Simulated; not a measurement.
Wurtzite ZnSe (metastable phase), treated with PBEsol (plane waves, PAW).

Settings: plane-wave cutoff 520 eV, 12×12×6 k mesh (along the axes of the cell as run), Fermi–Dirac smearing 0.01 eV, scalar-relativistic PAW data made under PBE.

Shape and atoms are relaxed at each volume.

The direct gap at Γ against volume; x = 100 ln(V/22.362 Å³). One gap is withheld.

| V (Å³/atom) | x | gap (eV) |
|---|---|---|
| 21.467 | -4.08 | ? |
| 21.915 | -2.02 | 1.365 |
| 22.362 | 0.00 | 1.284 |
| 22.809 | 1.98 | 1.205 |
| 23.256 | 3.92 | 1.130 |

### Question
Fit a straight line to the rows shown, give the volume deformation potential and predict the withheld gap.

### Answer
Means of the 4 rows: x̄ = 0.970, ȳ = 1.2460 eV. Σ(x − x̄)(y − ȳ) = -0.7763 and Σ(x − x̄)² = 19.604, so the slope is -0.0396 eV per unit of x, and dE_g/d ln V = -4.0 eV. At x = -4.08: 1.2460 + (-0.0396) × (-4.08 − (0.970)) = 1.446 eV. The run gives 1.448 eV, 0.002 eV above the line.

Spin–orbit coupling is not included.
